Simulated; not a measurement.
**bcc V: work function of the (110) face by level of theory**

No measured value is used here.

| level (code) | value (eV) |
|---|---|
| LDA | 5.01 |
| PBE | (withheld) |
| PBEsol | 4.85 |

Fill in the missing entries.


- PBE, value (eV): 4.72

Computed faces are unreconstructed. Each level is taken at its own relaxed cell. The program's density-functional and Hartree–Fock values are scalar-relativistic unless marked +SOC, with PAW data made under PBE.
